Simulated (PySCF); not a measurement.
**SiH (SMILES [SiH]): ROCCSD(T)/def2-SVP**

What is the energy change on altering one bond length of SiH at ROCCSD(T)/def2-SVP? The job is set up through a Python script.

The results are computed with PySCF 2.14.0.

14 further runs of the same task are left out: 1 that didn't finish, 13 set aside as unsound or not needed.

## (1) Starting point

The species is SiH (2 atoms), meant as a doublet with charge 0. SMILES: `[SiH]`. Geometry: relaxed at GFN2-xTB.

Bond lengths: Si1–H2 1.517 Å.

## (2) A single-point energy at ROCCSD(T)/def2-SVP

Input file job.py:

```python
# HSi
from pyscf import gto, cc

molecule = gto.M(
    atom=[
    ('Si', (0.000000, 0.000000, 0.000000)),
    ('H', (0.000000, 0.000000, 1.516560)),
],
    charge=0,
    spin=1,
    verbose=3,
    max_memory=1860,
    basis='def2-svp',
)

myscf = molecule.ROHF()
myscf.conv_tol = 1e-10
myscf.kernel()
if not myscf.converged:
    myscf = myscf.newton().run(myscf.mo_coeff, myscf.mo_occ)

mycc = cc.CCSD(myscf, frozen=5)
mycc.kernel()
e_t = mycc.ccsd_t()
e_tot = mycc.e_tot + e_t
print('E = %.10f Eh' % e_tot)
```

Run with:

```
$ OMP_NUM_THREADS=1 python job.py
```

The log of the run:

```text
converged SCF energy = -289.330124820785

WARN: RCCSD method does not support ROHF method. ROHF object is converted to UHF object and UCCSD method is called.

E(UCCSD) = -289.4208838812179  E_corr = -0.0907590604324383
UCCSD(T) correction = -0.00171075114430315
E = -289.4225946324 Eh
```

It took 0.88 s on 1 thread of Arm Neoverse V1, shared host; peak memory 0.12 GiB.

## (3) The distorted shape

Input file start.xyz:

```xyz
2

Si     0.000000     0.000000    -1.819840
H      0.000000     0.000000     1.516560
```

Input file run.py:

```python
from pyscf import gto, scf, cc

system = gto.M(
    atom='start.xyz',
    basis='def2-svp',
    spin=1,
    max_memory=1860,
    verbose=3,
)

hf = scf.ROHF(system)
hf.conv_tol = 1e-10
hf.kernel()
if not hf.converged:
    hf = hf.newton().run(hf.mo_coeff, hf.mo_occ)

mycc = cc.CCSD(hf, frozen=5)
mycc.kernel()
e_t = mycc.ccsd_t()
energy = mycc.e_tot + e_t
print('E = %.10f Eh' % energy)
```

Run with:

```
$ OMP_NUM_THREADS=1 python run.py
```

The log of the run:

```text
converged SCF energy = -289.163618596362

WARN: RCCSD method does not support ROHF method. ROHF object is converted to UHF object and UCCSD method is called.

E(UCCSD) = -289.3135111908151  E_corr = -0.1498925944527297
UCCSD(T) correction = -0.00635472449796385
E = -289.3198659153 Eh
```

Wall time 1.1 s (1 thread of Arm Neoverse V1, shared host); peak memory 0.12 GiB.

## (4) Outcome

At ROCCSD(T)/def2-SVP, 5 core orbitals frozen:

| quantity | value |
| --- | --- |
| first shape: total energy | -289.42259 Eh |
| first shape: dipole moment (Hartree–Fock density) | 0.38 D |
| first shape: correlation energy (5 core orbitals frozen) | -92.5 mEh |
| first shape: (T) correction | -1.71 mEh |
| first shape: ⟨S²⟩ of the reference determinant | 0.750 |
| first shape: T1 diagnostic | 0.020 |
| distorted shape: total energy | -289.31987 Eh |
| distorted shape: dipole moment (Hartree–Fock density) | 5.41 D |
| distorted shape: correlation energy (5 core orbitals frozen) | -156.2 mEh |
| distorted shape: (T) correction | -6.35 mEh |
| distorted shape: ⟨S²⟩ of the reference determinant | 0.750 |
| distorted shape: T1 diagnostic | 0.263 |
| energy change with the Si1–H2 bond stretched from 1.517 to 3.336 Å | 2.795 eV |

What this shows: With the Si1–H2 bond stretched from 1.517 to 3.336 Å the energy rises by 2.80 eV (270 kJ/mol). The first shape isn't relaxed at this level, so the change isn't measured from a minimum. The triples (first shape) make up 1.9 % of the correlation energy. The T1 diagnostic (distorted shape) of 0.263 is above the customary mark for such species, so a single reference may not serve. The triples (distorted shape) make up 4.1 % of the correlation energy.
